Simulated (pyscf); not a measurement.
**Routes from H₂N–SiH₂–NH₂**

Candidate steps break at most two bonds and form at most two. Each was searched with GFN2-xTB (tblite) first. Single points on ωB97X-D3(BJ)/def2-SVP structures (PySCF, gas phase). Correlated levels are frozen-core, on RHF or UHF. ΔMP2 is the change of the MP2 total energy from the triple- to the quadruple-zeta basis. Energies: CCSD(T)/def2-TZVPP + ΔMP2(QZVPP), kcal/mol, from the reactant's lowest minimum found, singlet surface.

| products | type | ΔE‡ | ΔE | ΔG‡ 298 K | ΔG‡ 900 K | ν‡ (cm⁻¹) |
|---|---|---|---|---|---|---|
| NH₃ + HN=SiH₂ | elimination | 53.0 | +66.5 | – | – | 1092i |
| H₂N–NH–SiH₃ | concerted two-bond exchange | 119.5 | +59.3 | 115.5 | 117.6 | 1030i |
| H₂N–SiH₂–NH₂ | concerted two-bond exchange | 127.1 | 0.0 | 121.1 | 122.2 | 1655i |

A dash marks a saddle under its separated products, in electronic energy. The saddle alone then need not set the rate: escape of the products can limit it too, less so at high temperature, where entropy favours separation. Row 1: On the product side the descent ends in an adduct with a N–Si contact, 22.5 kcal/mol under the separated species and 5.3 kcal/mol under the saddle at ωB97X-D3(BJ)/def2-TZVP. 

Plain bond fissions and candidates not yet searched are not listed, and one of them may be faster. Each barrier is that of the saddle found; lower ones may exist. 2 of the closed-shell references are unstable towards spin polarisation; treat their single-reference values with care. The CCSD(T) − MP2 part came from the unnamed code, without density fitting, on the same reference. The largest closed-shell T1 diagnostic is 0.036, which may signal static correlation.
